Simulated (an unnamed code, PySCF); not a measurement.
Species: C₆H₁₂, net charge 0, singlet state. 
Geometry from a B3LYP-D3(BJ)/def2-TZVP (unnamed code) optimisation:
```
C
C 1 1.3347
H 2 1.0875 1 116.95
C 2 1.4971 3 114.61 1 179.84
H 4 1.0886 2 113.15 3 179.02
H 4 1.0942 5 107.84 2 122.92
H 4 1.0944 5 107.59 6 114.50
C 1 1.5037 2 124.39 3 -179.70
H 8 1.0874 1 112.96 2 8.36
H 8 1.0934 9 107.60 5 110.37
H 8 1.0942 9 107.95 10 114.67
C 1 1.5094 2 120.32 3 0.51
H 12 1.0921 1 109.15 2 -7.32
H 12 1.0965 13 106.64 1 117.70
C 12 1.5331 13 109.21 14 117.26
H 15 1.0910 12 111.77 13 -175.71
H 15 1.0916 16 107.53 12 -121.74
H 15 1.0919 16 107.88 17 -116.37
```


Wanted: enthalpy of formation at 298 K (from the atomisation energy, B3LYP-D3(BJ)/def2-TZVP harmonic zero-point and thermal terms from PySCF, and the atoms' enthalpies of formation in the G2/97 table; no spin-orbit terms, and no core term in the frozen-core levels), in kcal/mol. Cores are frozen in the correlated levels unless marked. Open shells are spin-unrestricted. No spin-orbit coupling. Non-relativistic. The coupled-cluster limit lacks core correlation, which all-electron functionals hold. CBS(X,Y): correlation extrapolated as X^-3; Hartree-Fock from the larger set. The bracket is a focal-point correction in the basis named.

```tsv
level	program	enthalpy of formation at 298 K (kcal/mol)	minus last row
HF/6-31G*	unnamed code	408.0	417.8
PBE/def2-TZVPD	unnamed code	-36.3	-26.5
BLYP/def2-TZVPD	unnamed code	14.5	24.3
B2PLYP-D3(BJ)/def2-TZVPD	unnamed code + dftd3	2.6	12.4
CCSD(T)/cc-pwCVTZ	unnamed code	23.9	33.7
RI-MP2/CBS(aug-cc-pVTZ,aug-cc-pVQZ)+[CCSD(T)-MP2]/aug-cc-pVDZ	unnamed code	-8.9	0.9
CCSD(T)/CBS(cc-pVTZ,cc-pVQZ)	unnamed code	-9.8	0.0
```
